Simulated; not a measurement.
A run for the program: R-r2SCAN/def2-TZVPPD on H2O (SMILES O) with ghost functions. Files ending in .json are basis or fitting sets from the Basis Set Exchange.

Input:
```yaml
crystal:
  periodic: [false, false, false]
  atoms:
    - {symbol: O, position_ang: [0.14541781, 0.25791158, 0.11241167]}
    - {symbol: H, position_ang: [-0.43692279, 0.42195430, 0.86624213]}
    - {symbol: H, position_ang: [-0.41687628, -0.13738397, -0.56120688]}
basis:
  gaussian:
    orbitals: def2-TZVPPD.json
    ghost_atoms:
      - {symbol: C, position_ang: [0.81335866, -0.91818991, 3.15372680]}
      - {symbol: Cl, position_ang: [-0.80684212, -0.13327769, 3.26394450]}
      - {symbol: H, position_ang: [1.12211754, -0.88621152, 2.11360810]}
      - {symbol: H, position_ang: [1.49663495, -0.35831388, 3.78421931]}
      - {symbol: H, position_ang: [0.71138526, -1.93975519, 3.50586540]}
hamiltonian:
  xc: {name: r2SCAN}
scf: {lower_state_search: off}
```

The head of its log:

```
WARN dft: RAYON_NUM_THREADS=2 ignored (pool sized by the plan → 2); use --threads N
Functional definition: r2SCAN
these checks for a lower state are left out or cut short: stability, starts, cluster_reference, orbital_swaps, neighbouring_geometries, increment
integrals: 0.11 GiB planned
937 factors; their error is unknown
mean field: 0.84 GiB planned
mean field evaluation 1: about -2074.8513 eV, gradient 5.5e1 eV
mean field evaluation 2: about -2060.3453 eV, gradient 1.0e2 eV
```

### Question
Give the final energy of this run.

### Answer
-76.4255 hartree.
